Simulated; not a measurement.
This geometry of C₃H₄O (8 atoms, charge 0, multiplicity 1) is a first-order saddle point.

Level of theory: RKS r2SCAN/def2-SVP.

```xyz
8
Properties=species:S:1:pos:R:3
C 0.430 1.663 -1.261
C 0.317 0.512 -0.886
O 0.216 -0.725 -0.523
C -0.262 -0.987 0.809
H 0.528 2.673 -1.607
H -0.482 -0.047 1.333
H 0.516 -1.547 1.348
H -1.172 -1.599 0.731
```

Task: Which two structures does it join? (They come from a converged band through this point; their orientation in space is the band's.)

Result: No bond is made or broken. The dihedral C2–O3–C4–H6 goes from -61 to 61°. The two ends are copies of one structure, up to a mirror image or an exchange of like atoms.

Initial state:

```xyz
8
Properties=species:S:1:pos:R:3
C 0.301 1.612 -1.327
C 0.486 0.545 -0.776
O 0.708 -0.597 -0.206
C -0.221 -0.965 0.826
H 0.153 2.550 -1.824
H -0.201 -0.221 1.638
H 0.107 -1.942 1.199
H -1.240 -1.038 0.413
```

Final state:

```xyz
8
Properties=species:S:1:pos:R:3
C 0.527 1.604 -1.267
C 0.023 0.561 -0.900
O -0.525 -0.556 -0.539
C -0.266 -0.963 0.814
H 0.962 2.523 -1.606
H -0.656 -0.213 1.519
H 0.816 -1.095 0.972
H -0.788 -1.918 0.951
```

Task: How far does it lie above each of them?

Result: 1.4 kcal/mol above the first and 1.4 kcal/mol above the second. This is the barrier of this one path; another mechanism may lie lower.

The run took 3.3 min on 1 thread of Arm Neoverse V1, with other jobs on the host, peak memory 0.14 GiB.
